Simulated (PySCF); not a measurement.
**C4H6 (cyclobutene) at 6 levels**

Aim: a comparison of 6 runs (B2PLYP/def2-SVP, M06-L/def2-SVP, PBE0/def2-SVP, TPSS/def2-SVP, revPBE/def2-SVP, wB97X/def2-SVP) of C4H6 (cyclobutene). The job is set up through a Python script.

The results are computed with PySCF 2.14.0.

2 further runs of the same task are left out: 2 set aside as unsound or not needed.

## (1) Starting point

The species is C4H6 (10 atoms), meant as a singlet with charge 0. SMILES: `C1=CCC1`. The shape is that of a PBE0-D4/def2-TZVP optimisation.

Bond lengths: C1–C2 1.334 Å, C2–C3 1.508 Å, C1–C4 1.508 Å, C3–C4 1.558 Å, C1–H5 1.084 Å, C2–H6 1.084 Å, C3–H7 1.093 Å, C3–H8 1.094 Å, C4–H9 1.093 Å, C4–H10 1.094 Å. Some angles: C1–C2–C3 94.3°, C2–C1–C4 94.3°, C2–C3–C4 85.7°, C1–C4–C3 85.7°, C1–C2–H6 133.5°, C3–C2–H6 132.2°, C2–C1–H5 133.5°, C4–C1–H5 132.2°, C2–C3–H7 115.8°, C2–C3–H8 115.8°.

## (2) A single-point energy at B2PLYP/def2-SVP (run 1)

calc.py

```python
# C1=CCC1
from pyscf import gto, dft, mp

mol = gto.Mole()
mol.atom = '''
C   -0.330000   1.010500  -0.386400
C   -1.095000   0.121800   0.249600
C    0.015700  -0.884200   0.415100
C    0.909300   0.154000  -0.327900
H   -0.516400   1.994800  -0.800900
H   -2.137500   0.111500   0.547000
H   -0.118800  -1.833400  -0.110700
H    0.317500  -1.095900   1.444600
H    1.737300   0.553600   0.264000
H    1.301000  -0.184000  -1.291300
'''
mol.spin = 0
mol.verbose = 3
mol.basis = 'def2-svp'
mol.max_memory = 1860
mol.build()

calc0 = dft.RKS(mol, xc='0.53*HF + 0.47*B88, 0.73*LYP')
calc0.conv_tol = 1e-10
calc0.grids.level = 5
calc0.kernel()
if not calc0.converged:
    calc0 = calc0.newton().run(calc0.mo_coeff, calc0.mo_occ)

pt = mp.MP2(calc0, frozen=4).run()
etot = calc0.e_tot + 0.27 * pt.e_corr
print('PT2 part  %.8f' % (0.27 * pt.e_corr))
print('E(%s) = %.9f' % ('B2PLYP', etot))
```

Command:

```sh
$ OMP_NUM_THREADS=1 python calc.py
```

The program printed:

```text
converged SCF energy = -155.493627687872
E(RMP2) = -156.157154488873  E_corr = -0.663526801001091
E(SCS-RMP2) = -156.153602926312  E_corr = -0.659975238439244
PT2 part  -0.17915224
E(B2PLYP) = -155.672779924
```

It took 29 s on 1 thread of Intel Xeon at 2.70GHz, shared host; peak memory 0.43 GiB.

## (3) The energy at M06-L/def2-SVP (run 2)

calc.py

```python
from pyscf import gto, dft

system = gto.M(
    atom='''
C     -0.330000     1.010500    -0.386400
C     -1.095000     0.121800     0.249600
C      0.015700    -0.884200     0.415100
C      0.909300     0.154000    -0.327900
H     -0.516400     1.994800    -0.800900
H     -2.137500     0.111500     0.547000
H     -0.118800    -1.833400    -0.110700
H      0.317500    -1.095900     1.444600
H      1.737300     0.553600     0.264000
H      1.301000    -0.184000    -1.291300
''',
    charge=0,
    verbose=3,
    basis='def2-svp',
    max_memory=1860,
)

mf = dft.RKS(system)
mf.xc = 'm06-l'
mf.grids.level = 5
mf.conv_tol = 1e-10
mf.kernel()
if not mf.converged:
    mf = mf.newton().run(mf.mo_coeff, mf.mo_occ)

e_tot = mf.e_tot
print('Final energy', e_tot)
```

Command:

```sh
$ OMP_NUM_THREADS=1 python calc.py
```

The program printed:

```text
converged SCF energy = -155.838378746758
Final energy -155.83837874675848
```

It took 40 s on 1 thread of Intel Xeon at 2.70GHz, shared host; peak memory 0.47 GiB.

Runs 3 to 5 aren't shown in full; the table further down has their settings and results.

## (4) A single-point energy at wB97X/def2-SVP (run 6)

run.py

```python
# C1=CCC1
from pyscf import gto, dft

mol = gto.M(
    atom='''
C     -0.623610     1.909568    -0.730190
C     -2.069250     0.230169     0.471676
C      0.029669    -1.670896     0.784425
C      1.718328     0.291018    -0.619641
H     -0.975855     3.769626    -1.513482
H     -4.039290     0.210704     1.033680
H     -0.224499    -3.464624    -0.209193
H      0.599988    -2.070951     2.729898
H      3.283021     1.046152     0.498888
H      2.458534    -0.347710    -2.440203
''',
    unit='bohr',
    verbose=3,
    max_memory=1860,
    basis='def2-svp',
    charge=0,
)

myscf = dft.RKS(mol)
myscf.xc = 'wb97x'
myscf.grids.level = 5
myscf.conv_tol = 1e-10
myscf.kernel()
if not myscf.converged:
    myscf = myscf.newton().run(myscf.mo_coeff, myscf.mo_occ)

energy = myscf.e_tot
print(f'total energy: {energy:.8f} hartree')
```

Command:

```sh
$ OMP_NUM_THREADS=1 python run.py
```

The program printed:

```text
converged SCF energy = -155.818556760765
total energy: -155.81855676 hartree
```

Wall time 27 s (1 thread of Intel Xeon at 2.70GHz, shared host); peak memory 0.42 GiB.

## (5) The series

```csv
run,level,frozen core orbitals,energy (Eh),dipole moment (D),HOMO energy (eV),LUMO energy (eV),wall time
1,B2PLYP/def2-SVP,4,-155.672780,0.11,-8.01,2.23,29 s
2,M06-L/def2-SVP,–,-155.838379,0.23,-6.17,-0.20,40 s
3,PBE0/def2-SVP,–,-155.670150,0.17,-7.14,0.66,19 s
4,TPSS/def2-SVP,–,-155.895088,0.18,-6.02,-0.20,46 s
5,revPBE/def2-SVP,–,-155.817075,0.20,-5.93,-0.33,26 s
6,wB97X/def2-SVP,–,-155.818557,0.15,-9.50,2.96,27 s
```

## (6) Outcome

| quantity | value |
| --- | --- |
| run 6: total energy | -155.81856 Eh |
| run 6: dipole moment | 0.15 D |
| run 6: HOMO energy | -9.50 eV |
| run 6: LUMO energy | 2.96 eV |
| run 6: HOMO–LUMO gap | 12.46 eV |

The dipole moment (its size) runs from 0.11 D (B2PLYP/def2-SVP) to 0.23 D (M06-L/def2-SVP). A double hybrid's value is that of its SCF part. The HOMO–LUMO gap runs from 5.61 eV (revPBE/def2-SVP) to 12.46 eV (wB97X/def2-SVP). Totals of different functionals can't be ranked against each other. All runs together took 3.1 min, the longest 46 s.
